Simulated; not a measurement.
System: carbon atom, C (charge 0, triplet).

Property: electron affinity (to the quartet state of charge -1; a negative value means that the extra electron is unbound and the number depends on the basis; each state is the SCF solution reached for its spin), in eV. Correlated levels leave the core frozen unless marked. UHF or UKS for open shells. No spin-orbit coupling. No relativistic terms. Anions need diffuse functions: aug- sets have them; def2-D sets add few. CBS marks a two-point X^-3 extrapolation of the correlation energy; Hartree-Fock from the larger set.

| level | program | electron affinity (eV) |
|---|---|---|
| PBE/def2-TZVPD | unnamed code | ___ |
| SCS-MP2/aug-cc-pVDZ | unnamed code | 0.92 |
| CCSD(T)/CBS(aug-cc-pVTZ,aug-cc-pVQZ) | unnamed code | ___ |

**Question.** Some entries are withheld; supply them.

**Answer.** 
- PBE/def2-TZVPD, electron affinity (eV): 1.20
- CCSD(T)/CBS(aug-cc-pVTZ,aug-cc-pVQZ), electron affinity (eV): 1.25

The program is an electronic-structure code.
